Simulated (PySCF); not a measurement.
C5H6F (doublet state).
Cartesian coordinates in Å at the GFN2-xTB level; atoms count from 1:
```xyz
12
C5H6F angstrom
C      1.6125    0.0894   -0.6002
C      0.5194    0.1278    0.3518
F      0.9605    0.5608    1.5876
C     -0.3585   -1.1267    0.4401
C     -1.4577   -0.5033    0.0353
C     -0.8136    0.8478   -0.0842
H      2.6183    0.2530   -0.2708
H      1.4155   -0.1756   -1.6186
H     -0.0970   -2.1299    0.7157
H     -2.4672   -0.8183   -0.1530
H     -0.7916    1.2909   -1.0776
H     -1.1394    1.5835    0.6479
```

The hyperfine couplings belong to this conformer and change with its torsions.

As a line formula: `[CH2][C@]1(F)C=CC1` [radical].

The calculation used UKS B3LYP, pcH-1 on C F H, non-relativistic, mean-field spin-orbit, GIAO in PySCF. Isolated species at its GFN2-xTB geometry (one conformer only). The geometry wasn't refined by DFT: couplings that depend on bond lengths, twists or pyramidal angles can differ widely from those at the functional's own minimum. No stability test was run, so a lower SCF solution isn't excluded.

Principal values of hyperfine tensors in MHz (contact and dipolar terms together), for some of the nuclei:

| atom | isotope | A1 | A2 | A3 |
| --- | --- | --- | --- | --- |
| C4 | 13C | 78.65 | 79.20 | 97.76 |
| C1 | 13C | 4.82 | 5.50 | 242.84 |
| C6 | 13C | 64.15 | 65.03 | 83.05 |
| H7 | 1H | -102.16 | -63.46 | -24.87 |
| H8 | 1H | -99.17 | -61.79 | -22.57 |
| C2 | 13C | -44.05 | -42.99 | -38.78 |
| H12 | 1H | 8.79 | 10.76 | 17.42 |
| C5 | 13C | -5.02 | -2.98 | -0.10 |

Problem. Give the isotropic coupling of each nucleus in MHz and in mT (g = 2.0025), and the anisotropic part.

Solution. a_iso is a third of the trace, T = A − a_iso, and a(mT) = a(MHz)/(g × 13.996).

```json
{"atom": "C4", "a_iso (MHz)": "85.21", "a_iso (mT)": "3.040", "T1": "-6.55", "T2": "-6.00", "T3": "12.56"}
{"atom": "C1", "a_iso (MHz)": "84.39", "a_iso (mT)": "3.011", "T1": "-79.56", "T2": "-78.89", "T3": "158.45"}
{"atom": "C6", "a_iso (MHz)": "70.74", "a_iso (mT)": "2.524", "T1": "-6.60", "T2": "-5.71", "T3": "12.31"}
{"atom": "H7", "a_iso (MHz)": "-63.50", "a_iso (mT)": "-2.266", "T1": "-38.67", "T2": "0.04", "T3": "38.63"}
{"atom": "H8", "a_iso (MHz)": "-61.17", "a_iso (mT)": "-2.183", "T1": "-37.99", "T2": "-0.61", "T3": "38.61"}
{"atom": "C2", "a_iso (MHz)": "-41.94", "a_iso (mT)": "-1.496", "T1": "-2.11", "T2": "-1.05", "T3": "3.16"}
{"atom": "H12", "a_iso (MHz)": "12.32", "a_iso (mT)": "0.440", "T1": "-3.53", "T2": "-1.57", "T3": "5.10"}
{"atom": "C5", "a_iso (MHz)": "-2.70", "a_iso (mT)": "-0.096", "T1": "-2.32", "T2": "-0.28", "T3": "2.60"}
```

Problem. What spin density at the nucleus of C1 lies behind its contact coupling (g_N = 1.40482)?

Solution. a_FC = (2μ0/3) gₑ μB g_N μN ρ(0)/(2S·h) = 800.24 MHz × g_N × ρ(0)/(2S), with ρ in bohr⁻³. With a_FC = 84.39 MHz and 2S = 1, ρ(0) = 0.07506 bohr⁻³.

Problem. F3 (19F, g_N = 5.25774) isn't in the table. Its spin density at the nucleus is -0.002325 bohr⁻³. What is its contact coupling?

Solution. By the same relation, a_FC = -9.78 MHz. Its full tensor has the principal values -18.55, -13.89, 3.09 MHz.

Problem. Name the largest traceless tensor T of the table and describe it.

Solution. C1: -79.6, -78.9, 158.5 MHz, axial, in the ratio −1:−1:+2, the form that spin in one p orbital centred on that nucleus gives.

Problem. In a single crystal, with the field along each principal axis of the tensor of C6 in turn, what first-order splitting does this nucleus give (isotropic g, quadrupole terms neglected)?

Solution. 2 lines (I = 1/2), spaced by |A_i|/(g × 13.996): 2.29, 2.32, 2.96 mT along the axes of A1, A2 and A3.

Cost: the PySCF run behind this (12 atoms in its input) took 48 s (wall time) on one thread of Arm Neoverse N1, with a peak memory of 0.84 GiB. The host was shared with other jobs.
